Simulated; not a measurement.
**Fluorite CaF2: smallest direct gap on the k points sampled by level of theory**

No measured value is used here.

```tsv
level (code)	value (eV)
LDA	7.18
PBE	___
r²SCAN	8.21
r²SCAN0	___
Hartree–Fock	19.26
G0W0@HSE06	12.35
G0W0@r²SCAN	11.68
```

Q: Complete the blanks.

A: 
- PBE, value (eV): 7.55
- r²SCAN0, value (eV): 10.79

At these levels the smallest gap is indirect and lower: LDA 6.92, PBE 7.30, r²SCAN 7.95, r²SCAN0 10.52, Hartree–Fock 18.97, G0W0@HSE06 12.06, G0W0@r²SCAN 11.40 eV. Computed values are for a static lattice.  G0W0@HSE06: GW on a hybrid start was not checked against another program. Values are at the measured cell. Cutoffs and k meshes differ between the levels. The program's density-functional and Hartree–Fock values are scalar-relativistic unless marked +SOC, with PAW data made under PBE.
